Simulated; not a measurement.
A run for the program: R-PBE/def2-TZVPPD on C2H2 (SMILES C#C) with ghost functions. Files ending in .json are basis or fitting sets from the Basis Set Exchange.

Input:
```yaml
crystal:
  periodic: [false, false, false]
  atoms:
    - {symbol: C, position_ang: [0.60878869, 0.32711738, -0.00530544]}
    - {symbol: C, position_ang: [-0.56063943, 0.07344282, -0.02098709]}
    - {symbol: H, position_ang: [1.64718112, 0.55186810, 0.01357255]}
    - {symbol: H, position_ang: [-1.59899138, -0.15205459, -0.03260470]}
basis:
  gaussian:
    orbitals: def2-TZVPPD.json
    ghost_atoms:
      - {symbol: Ge, position_ang: [-0.02006043, -0.15959238, 3.70481969]}
      - {symbol: H, position_ang: [-0.95539502, 0.99123491, 3.31036906]}
      - {symbol: H, position_ang: [1.40590568, 0.14446179, 3.22442858]}
      - {symbol: H, position_ang: [-0.51050886, -1.46905570, 3.07253046]}
      - {symbol: H, position_ang: [-0.01627015, -0.30704963, 5.23644882]}
hamiltonian:
  xc: {name: PBE}
scf: {lower_state_search: off}
```

The log:

```
WARN dft: RAYON_NUM_THREADS=1 ignored (pool sized by the plan → 1); use --threads N
Functional definition: PBE
these checks for a lower state are left out or cut short: stability, starts, cluster_reference, orbital_swaps, neighbouring_geometries, increment
integrals: 0.13 GiB planned
1042 factors; their error is unknown
mean field: 0.95 GiB planned
mean field evaluation 1: about -2095.9148 eV, gradient 5.0e1 eV
mean field evaluation 2: about -2089.0486 eV, gradient 6.9e1 eV
mean field evaluation 4: about -2102.1558 eV, gradient 5.6e-1 eV
mean field evaluation 8: about -2102.1560 eV, gradient 8.9e-3 eV
mean field evaluation 16: about -2102.1413 eV, gradient 2.2e-6 eV
mean field -2102.14129373 eV, -77.2522676621 hartree, gradient 2.2e-6 eV, S^2 0.000000; 0 other end points of the search recorded, 0 dependent functions left out
reference -2102.14133268 eV, -77.2522690934 hartree; 7, 7 occupied and 223, 223 virtual orbitals, 1042 factors
Total energy: -2102.14133268 eV, -77.2522690934 hartree
Checks for a lower state left out: stability, starts, cluster_reference, orbital_swaps, neighbouring_geometries, increment
```

The run converged.

Cost: roughly 2.0 core-seconds.
